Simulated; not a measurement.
**C3H4S2: rigid torsion scan**

The task is a rigid torsion scan, for C3H4S2. SMILES: C#CSCS.

Program: an electronic-structure code, driven from Python. Level of theory: PBE/def2-SVP. These are calculated values, not measurements.

### 1 Starting point

Bond lengths: C1–C2 1.190 Å, C2–S3 1.681 Å, S3–C4 1.902 Å, C4–S5 1.752 Å, C1–H6 1.070 Å, C4–H7 1.099 Å, C4–H8 1.086 Å, S5–H9 1.278 Å. Angles: C1–C2–S3 177.8°, C2–C1–H6 172.1°, C2–S3–C4 99.4°, S3–C4–S5 110.8°, S3–C4–H7 107.6°, S3–C4–H8 107.0°, S5–C4–H7 112.5°, S5–C4–H8 110.3°, H7–C4–H8 108.3°, C4–S5–H9 96.6°.

No structure file is read: the coordinates are typed or built in the script.

### 2 Script

File torsion.py:

```python
import dft
from ase import Atoms


def main() -> None:
    atoms = Atoms(['C', 'C', 'S', 'C', 'S', 'H', 'H', 'H', 'H'], positions=[
        [-2.4095, -0.5531, 0.9105],
        [-1.642, -0.0526, 0.1512],
        [-0.5238, 0.6009, -0.9199],
        [1.0804, 0.1841, 0.0139],
        [2.4832, 0.7352, -0.8797],
        [-3.1925, -0.8955, 1.555],
        [1.0123, 0.6396, 1.0118],
        [1.1085, -0.8949, 0.1324],
        [2.1717, 0.19, -1.9924],
    ])

    first = (
        dft.Crystal.molecule_from_ase(atoms).calculation()
        .basis(gaussian='def2-SVP')
        .functional('pbe')
        .relax(force_tolerance=0.02, max_steps=80)
    )
    atoms.positions = first.run(threads=1, pin='off').report['positions_ang']

    start = atoms.get_dihedral(2, 3, 4, 8)
    energies = {}
    for turn in range(0, 360, 40):
        turned = atoms.copy()
        turned.set_dihedral(2, 3, 4, 8, start + turn, indices=[4, 8])
        setup = (
            dft.Crystal.molecule_from_ase(turned).calculation()
            .basis(gaussian='def2-SVP')
            .functional('pbe')
        )
        energies[round((start + turn) % 360)] = setup.run(threads=1, pin='off').report['free_energy_ev']
    floor = min(energies.values())
    print('dihedral S2-C3-S4-H8 (deg)   E - E(min) (kcal/mol)')
    for angle, e in sorted(energies.items()):
        print(f'{angle:8d} {23.060548 * (e - floor):14.3f}  ' + '#' * int(30 * (e - floor) / max(max(energies.values()) - floor, 1e-9)))


if __name__ == '__main__':
    main()
```

### 3 What the engine is handed

The package turns the script's settings into the engine's input (first run):

```yaml
crystal:
  periodic: [false, false, false]
  atoms:
    - { symbol: C, position_ang: [-2.4095, -0.5531, 0.9105] }
    - { symbol: C, position_ang: [-1.642, -0.0526, 0.1512] }
    - { symbol: S, position_ang: [-0.5238, 0.6009, -0.9199] }
    - { symbol: C, position_ang: [1.0804, 0.1841, 0.0139] }
    - { symbol: S, position_ang: [2.4832, 0.7352, -0.8797] }
    - { symbol: H, position_ang: [-3.1925, -0.8955, 1.555] }
    - { symbol: H, position_ang: [1.0123, 0.6396, 1.0118] }
    - { symbol: H, position_ang: [1.1085, -0.8949, 0.1324] }
    - { symbol: H, position_ang: [2.1717, 0.19, -1.9924] }
basis:
  gaussian:
    orbitals: def2-SVP
hamiltonian:
  xc: pbe
relax:
  f_tol: 0.02
  max_steps: 80
```

### 4 Running it

Launch:

```sh
$ python torsion.py
```

The program printed:

```text
dihedral S2-C3-S4-H8 (deg)   E - E(min) (kcal/mol)
      10          4.716  ###########################
      50          1.971  ###########
      90          1.368  ########
     130          3.306  ###################
     170          5.122  ##############################
     210          4.939  ############################
     250          2.082  ############
     290          0.000
     330          2.457  ##############
```

Wall time 38 s (1 thread of Arm Neoverse V2, shared host); peak memory 0.21 GiB.

Lines on the test bed's own set-up are left out of the output.

### 5 The relaxation of run 0, step by step

The steps of the relaxation:

| step | E - E(step 1) (eV) | largest force component (eV/Å) |
| --- | --- | --- |
| 1 | 0.0000 | 2.7897 |
| 2 | -0.2817 | 0.7930 |
| 3 | -0.2988 | 0.3838 |
| 4 | -0.3057 | 0.2261 |
| 5 | -0.3157 | 0.1219 |
| 6 | -0.3170 | 0.0300 |
| 7 | -0.3172 | 0.0237 |
| 8 | -0.3174 | 0.0095 |

Step 1 is the start.

Before: Bond lengths: C1–C2 1.190 Å, C2–S3 1.681 Å, S3–C4 1.902 Å, C4–S5 1.752 Å, C1–H6 1.070 Å, C4–H7 1.099 Å, C4–H8 1.086 Å, S5–H9 1.278 Å. Angles: C1–C2–S3 177.8°, C2–C1–H6 172.1°, C2–S3–C4 99.4°, S3–C4–S5 110.8°, S3–C4–H7 107.6°, S3–C4–H8 107.0°, S5–C4–H7 112.5°, S5–C4–H8 110.3°, H7–C4–H8 108.3°, C4–S5–H9 96.6°.

After: Bond lengths: C1–C2 1.230 Å, C2–S3 1.690 Å, S3–C4 1.862 Å, C4–S5 1.812 Å, C1–H6 1.081 Å, C4–H7 1.108 Å, C4–H8 1.107 Å, S5–H9 1.364 Å. Angles: C1–C2–S3 177.9°, C2–C1–H6 179.8°, C2–S3–C4 100.8°, S3–C4–S5 110.7°, S3–C4–H7 109.1°, S3–C4–H8 108.9°, S5–C4–H7 106.3°, S5–C4–H8 112.6°, H7–C4–H8 109.2°, C4–S5–H9 96.2°.

Run 0 is this relaxation; the runs after it count from 1.

### 6 Run by run

The 9 runs, in the order started:

| run | turn (°) | energy from run 1 (eV) | SCF cycles | CPU time (s) |
| --- | --- | --- | --- | --- |
| 1 | 0 | 0.0000 | 19 | 1.8 |
| 2 | 40 | 0.1065 | 19 | 1.9 |
| 3 | 80 | 0.2045 | 17 | 1.7 |
| 4 | 120 | 0.0855 | 19 | 1.9 |
| 5 | 160 | 0.0593 | 21 | 1.9 |
| 6 | 200 | 0.1433 | 19 | 1.9 |
| 7 | 240 | 0.2221 | 19 | 1.8 |
| 8 | 280 | 0.2142 | 19 | 1.8 |
| 9 | 320 | 0.0903 | 19 | 1.9 |

### 7 Summary of results

| quantity | value |
| --- | --- |
| runs compared | 9 |
| range of energy | 0.222 eV |
| lowest point, turn (°) | 0 |

The lowest point lies at a turn of 0°, the highest 0.222 eV (21.4 kJ/mol) above it at 240°. The grid can miss the true lowest and highest points, and the rest of the molecule is held rigid. Run 0: After 7 moves the largest shift is 0.265 Å, of atom 9 (H). The scan is rigid and the energies are electronic, in a modest basis. With rigid groups the curve can differ much from the relaxed path, the start wasn't checked as a minimum of this torsion, and equivalent turns needn't return to the same energy.
